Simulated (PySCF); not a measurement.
Several orderings of computed values.

All species are isolated and taken at one optimised geometry, non-relativistic unless stated; the electronic structure was computed with PySCF and density fitting.

The conformers computed, where there is a choice (atom-mapped SMILES and torsion angles):
- `[CH2:1]=[C:2]([CH2:3][OH:4])[CH2:5][CH2:6][CH3:7]`: C1–C2–C3–O4 -114°, C1–C2–C5–C6 9°, C2–C5–C6–C7 177°, H–O4–C3–C2 58°
- `[F:1][SiH2:2][N:3]([SiH3:4])[SiH2:5][CH2:6][NH:7][SiH3:8]`: F1–Si2–N3–Si4 179°, Si2–N3–Si5–C6 -64°, N3–Si5–C6–N7 -46°, Si5–C6–N7–Si8 -160°
- `[CH3:1][CH:2][S:3][CH2:4][S@:5]([CH3:6])=[O:7]`: C1–C2–S3–C4 -41°, C2–S3–C4–S5 -53°, S3–C4–S5–C6 -74°
- `[CH2:1]=[CH:2][c:3]1[cH:4][n:5][s:6][cH:7]1`: C1–C2–C3–C4 0°
- `[CH3:1][C:2]([CH3:3])([CH3:4])[n:5]1[cH:6][c:7]([Cl:8])[n:9][n:10]1`: C1–C2–N5–C6 -121°
- `[CH2:1]=[CH:2][O:3][CH2:4][CH2:5][CH2:6][CH3:7]`: C1–C2–O3–C4 0°, C2–O3–C4–C5 180°, O3–C4–C5–C6 180°, C4–C5–C6–C7 180°
- `[CH3:1][O:2][C:3]([CH3:4])=[C:5]([CH3:6])[CH3:7]`: C1–O2–C3–C4 56°
- `[CH3:1][CH2:2][Si@@H:3]1[CH2:4][SiH2:5][C@@H:6]1[C:7]#[N:8]`: C1–C2–Si3–C4 46°
- `[CH:1]#[C:2][C:3](=[O:4])[c:5]1[cH:6][cH:7][cH:8][cH:9][cH:10]1`: C2–C3–C5–C6 180°
- `[CH3:1][C@H:2]([OH:3])/[CH:4]=[CH:5]\[O:6][CH:7]=[O:8]`: C1–C2–C4–C5 -141°, C4–C5–O6–C7 -58°, C5–O6–C7–O8 -2°, H–O3–C2–C1 176°
- `[N:1]#[C:2][CH2:3]/[CH:4]=[CH:5]\[CH2:6][SiH2:7][SiH3:8]`: C2–C3–C4–C5 -85°, C4–C5–C6–Si7 -91°, C5–C6–Si7–Si8 -55°
- `[CH3:1][P@@H:2](=[O:3])[c:4]1[cH:5][cH:6][c:7]([F:8])[cH:9][cH:10]1`: C1–P2–C4–C5 -116°

The conformers of `C[C@H]1CCCOC1` and `CC[C@@H]1C[C@H](C#N)[C@@H](F)[SiH2]1` aren't listed.

Problem. Rank by smallest rotational constant, highest first (GFN2-xTB).
A. `Fc1ccccc1`
B. `C(N[SiH3])[SiH2]N([SiH2]F)[SiH3]`
C. `C=C(CO)CCC`
D. `CC(C)(C)n1cc(Cl)nn1`
E. `C[CH]SC[S@](C)=O` [radical]
F. `C=COCCCC`
G. `C=Cc1cnsc1`

Solution. A (1.783 GHz), G (1.245 GHz), C (1.138 GHz), E (1.028 GHz), F (0.872 GHz), D (0.576 GHz), B (0.508 GHz).

Problem. Rank by dipole moment, lowest first (PBE0/pcSseg-1 at GFN2-xTB geometries).
A. `N#CC/C=C\C[SiH2][SiH3]`
B. `CC(C)=C(C)OC`
C. `C#CC(=O)C1=CC=CC=C1`
D. `CC[Si@@H]1C[SiH2][C@@H]1C#N`
E. `C=COCCCC`
F. `CC(C)(C)n1cc(Cl)nn1`
G. `C=Cc1cnsc1`
H. `C[C@H](O)/C=C\OC=O`

Solution. E (1.10 D), B (1.44 D), G (2.35 D), H (2.79 D), C (3.46 D), A (3.77 D), D (4.53 D), F (5.45 D).

Problem. Rank by HOMO energy, highest first (PBE0/pcSseg-1 at GFN2-xTB geometries).
A. `C[C@H]1CCCOC1`
B. `C=COCCCC`
C. `C#CC(=O)c1ccccc1`
D. `CC(C)(C)n1cc(Cl)nn1`

Solution. B (-6.68 eV), A (-7.09 eV), D (-7.19 eV), C (-7.78 eV).

Problem. Rank by HOMO–LUMO gap, highest first (PBE0/pcSseg-1 at GFN2-xTB geometries).
A. `F[SiH2]N([SiH3])[SiH2]CN[SiH3]`
B. `CC[C@@H]1C[C@H](C#N)[C@@H](F)[SiH2]1`
C. `C[C@H]1CCCOC1`
D. `C#CC(=O)c1ccccc1`
E. `C[P@@H](=O)C1=CC=C(F)C=C1`

Solution. C (8.63 eV), B (8.12 eV), E (6.64 eV), A (6.53 eV), D (5.45 eV).

Problem. By how much do the two ends of that ranking differ?

Solution. By 3.18 eV, between `C[C@H]1CCCOC1` and `C#CC(=O)c1ccccc1`.

Run times: 15 timed runs behind this (inputs of 12 to 22 atoms) needed 10 s to 2.5 min of wall time each (median 45 s), on one thread of various AMD EPYC, Arm Neoverse and Intel Xeon processors (where recorded). Some hosts were shared with other jobs, which can slow a run.
